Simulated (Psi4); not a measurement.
A dimer, CH4 ··· C2H6 (SMILES C and CC); the first 5 atoms form monomer A.

```
13

C      0.0000     0.0000     0.0000
H     -0.6017     0.8909    -0.1750
H     -0.4722    -0.8568    -0.4787
H      0.0787    -0.1803     1.0712
H      0.9952     0.1463    -0.4176
C     -2.1533    -3.3532     1.0628
C     -3.1597    -3.8302     0.0193
H     -1.3714    -4.0968     1.2293
H     -2.6370    -3.1631     2.0229
H     -1.6662    -2.4273     0.7503
H     -2.6760    -4.0203    -0.9409
H     -3.6468    -4.7561     0.3318
H     -3.9415    -3.0866    -0.1473
```

Q: What interaction energy does SAPT0/jun-cc-pVDZ, frozen core (Psi4) give, and which attractive term is the largest?

A: Total 0.02 kcal/mol: electrostatics -0.29, exchange 1.05, induction -0.10, dispersion -0.65. The most attractive term is dispersion.
